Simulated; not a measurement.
System: C₄H₃O (charge 0, doublet). It need not be the lowest isomer of its formula. 
Structure (B3LYP-D3(BJ)/def2-TZVP minimum search):
```xyz
8

O     -0.0158     0.0735     1.1871
C     -0.0013     1.1175     0.3682
C     -0.0084    -1.0430     0.3697
C      0.0153     0.7892    -0.9425
C      0.0103    -0.6539    -0.9272
H     -0.0184    -1.9916     0.8740
H      0.0289     1.4470    -1.7919
H      0.0198    -1.3023    -1.7876
```
Charge 0, spin multiplicity 2.

Basis-set convergence of Hartree-Fock and MP2 correlation energies (hartree) with the program. Cores are frozen in the correlated levels unless marked. UHF or UKS for open shells. Spin-orbit coupling is left out. Non-relativistic.

The UHF reference is spin-contaminated (<S^2> 0.32 over the pure value in the largest basis). 

```tsv
basis	functions	E(HF)	E(corr, MP2)
cc-pVDZ	85	-227.98886	-0.65178
cc-pVTZ	192	…	…
```

Q: Complete the blanks.

A: 
- cc-pVTZ, E(HF): -228.05118
- cc-pVTZ, E(corr, MP2): -0.80578
